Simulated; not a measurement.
Black phosphorus was calculated with PBEsol-D3(BJ) (PAW).

Input file:

Input:
```yaml
crystal:
  lattice:
    - [1.6734130431, -4.9369693122, 0.0]
    - [1.6734130431, 4.9369693122, 0.0]
    - [0.0, 0.0, 3.8361528581]
  atoms:
    - { symbol: P, position: [0.1113548127, 0.8886451873, 0.9429744608] }
    - { symbol: P, position: [0.3886451873, 0.6113548127, 0.4429744608] }
    - { symbol: P, position: [0.6113548127, 0.3886451873, 0.5570255392] }
    - { symbol: P, position: [0.8886451873, 0.1113548127, 0.0570255392] }
basis:
  ecutwfc: 520
  ecutrho_ratio: 4
  xc_grid: 2
kpoints:
  mp_grid: { grid: [10, 10, 8] }
  band_path:
    path:
      - [0.0, 0.0, 0.0]
      - [-0.083333, 0.083333, 0.0]
      - [-0.166667, 0.166667, 0.0]
      - [-0.25, 0.25, 0.0]
      - [-0.333333, 0.333333, 0.0]
      - [-0.416667, 0.416667, 0.0]
      - [-0.5, 0.5, 0.0]
      - [-0.47234, 0.52766, 0.0]
      - [-0.444681, 0.555319, 0.0]
      - [-0.417021, 0.582979, 0.0]
      - [-0.389361, 0.610639, 0.0]
      - [-0.361702, 0.638298, 0.0]
      - [-0.334042, 0.665958, 0.0]
      - [-0.306382, 0.693618, 0.0]
      - [-0.278723, 0.721277, 0.0]
      - [0.278723, 0.278723, 0.0]
      - [0.25085, 0.25085, 0.0]
      - [0.222978, 0.222978, 0.0]
      - [0.195106, 0.195106, 0.0]
      - [0.167234, 0.167234, 0.0]
      - [0.139361, 0.139361, 0.0]
      - [0.111489, 0.111489, 0.0]
      - [0.083617, 0.083617, 0.0]
      - [0.055745, 0.055745, 0.0]
      - [0.027872, 0.027872, 0.0]
      - [0.0, 0.0, 0.0625]
      - [0.0, 0.0, 0.125]
      - [0.0, 0.0, 0.1875]
      - [0.0, 0.0, 0.25]
      - [0.0, 0.0, 0.3125]
      - [0.0, 0.0, 0.375]
      - [0.0, 0.0, 0.4375]
      - [0.0, 0.0, 0.5]
      - [0.027872, 0.027872, 0.5]
      - [0.055745, 0.055745, 0.5]
      - [0.083617, 0.083617, 0.5]
      - [0.111489, 0.111489, 0.5]
      - [0.139361, 0.139361, 0.5]
      - [0.167234, 0.167234, 0.5]
      - [0.195106, 0.195106, 0.5]
      - [0.222978, 0.222978, 0.5]
      - [0.25085, 0.25085, 0.5]
      - [0.278723, 0.278723, 0.5]
      - [-0.278723, 0.721277, 0.5]
      - [-0.306382, 0.693618, 0.5]
      - [-0.334042, 0.665958, 0.5]
      - [-0.361702, 0.638298, 0.5]
      - [-0.389361, 0.610639, 0.5]
      - [-0.417021, 0.582979, 0.5]
      - [-0.444681, 0.555319, 0.5]
      - [-0.47234, 0.52766, 0.5]
      - [-0.5, 0.5, 0.5]
      - [-0.5, 0.5, 0.4375]
      - [-0.5, 0.5, 0.375]
      - [-0.5, 0.5, 0.3125]
      - [-0.5, 0.5, 0.25]
      - [-0.5, 0.5, 0.1875]
      - [-0.5, 0.5, 0.125]
      - [-0.5, 0.5, 0.0625]
      - [0.0, 0.05, 0.0]
      - [0.0, 0.1, 0.0]
      - [0.0, 0.15, 0.0]
      - [0.0, 0.2, 0.0]
      - [0.0, 0.25, 0.0]
      - [0.0, 0.3, 0.0]
      - [0.0, 0.35, 0.0]
      - [0.0, 0.4, 0.0]
      - [0.0, 0.45, 0.0]
      - [0.0, 0.5, 0.0]
      - [0.0, 0.5, 0.0625]
      - [0.0, 0.5, 0.125]
      - [0.0, 0.5, 0.1875]
      - [0.0, 0.5, 0.25]
      - [0.0, 0.5, 0.3125]
      - [0.0, 0.5, 0.375]
      - [0.0, 0.5, 0.4375]
      - [0.0, 0.5, 0.5]
      - [0.0, 0.45, 0.5]
      - [0.0, 0.4, 0.5]
      - [0.0, 0.35, 0.5]
      - [0.0, 0.3, 0.5]
      - [0.0, 0.25, 0.5]
      - [0.0, 0.2, 0.5]
      - [0.0, 0.15, 0.5]
      - [0.0, 0.1, 0.5]
      - [0.0, 0.05, 0.5]
      - [-0.083333, 0.083333, 0.5]
      - [-0.166667, 0.166667, 0.5]
      - [-0.25, 0.25, 0.5]
      - [-0.333333, 0.333333, 0.5]
      - [-0.416667, 0.416667, 0.5]
    npoints: 1
hamiltonian:
  xc: pbesol
  dispersion: d3bj
  pseudopotentials: { kind: paw }
scf:
  occupations: { method: fermi_dirac, width: 0.01 }
  convergence: { dr2_threshold: 0.0000000004 }
output:
  forces: true
  stress: true
  eigenvalues: true
  write_bands: true
```

From the output:

```
Crystal: 4 atoms, lattice volume = 63.385 Å³
Basis set: ecut = 520 eV, 1695 PW (Γ), exchange–correlation on 80×80×60 points (8 copies of the dense FFT grid, shifted against one another)
Bands: 14, of which v1, the nominal top of the filled ones, is band 10 counted from 1 (9 counted from 0)
Symmetry: 8 space group operations
Space group: Cmce (ITA 64), of the structure as read, at distance tolerance 4.0e-5 Å
k-points: 155 of 800
Functional: x = pbesol(κ = 0.804, μ = 0.12345679012345678), c = pbesol(β = 0.046)
SCF iter   1: F=—  HF=-2961.500686 eV  |F-HF|=—  |Δ(HF+E_count)|=         —  Δρ=4.47e-3  dr2=1.37e-2
SCF iter   2: F=—  HF=-2961.498555 eV  |F-HF|=—  |Δ(HF+E_count)|=   2.13e-3  Δρ=2.58e-3  dr2=4.99e-3
  ...
SCF iter   7: F=—  HF=-2961.497466 eV  |F-HF|=—  |Δ(HF+E_count)|=   2.57e-8  Δρ=1.78e-6  dr2=5.34e-9
SCF iter   8: F=-2961.497466 eV  HF=-2961.497466 eV  |F-HF|=1.32e-11  |Δ(HF+E_count)|=   1.56e-9  Δρ=1.52e-7  dr2=2.56e-11
SCF 1 converged in 8 iterations: F = -2961.497466 eV  dr2 = 2.56e-11
SCF converged after 8 iterations
Free energy (F): -2961.497466 eV
Internal energy: -2961.497238 eV  (E = F + TS)
E sigma→0 (E₀):  -2961.497352 eV
Fermi energy:    9.961038 eV
--- Forces (eV/Å), atoms counted from 1 ---
  atom   1  P      0.00000000    -0.00037186    -0.00036229
  atom   2  P      0.00000000     0.00037186    -0.00036229
  atom   3  P      0.00000000    -0.00037186     0.00036229
  atom   4  P      0.00000000     0.00037186     0.00036229
--- Stress (GPa, compression-positive) ---
       -0.004415       0.000000       0.000000
        0.000000       0.000987       0.000000
        0.000000       0.000000      -0.018109
  P = ⅓ Tr σ = -0.0072 GPa (-0.072 kbar)
```

The PAW data were made under PBE.

Note: the gap of the solid is closed in this run. A gap is measured, but the cell here is nearly stress-free at this level and much too small: the armchair axis (3.84 Å) and the stacking axis are both clearly shorter than measured. The missing gap belongs to this compressed structure, and doesn't show what the level gives at the measured one.

The program is an electronic-structure code.
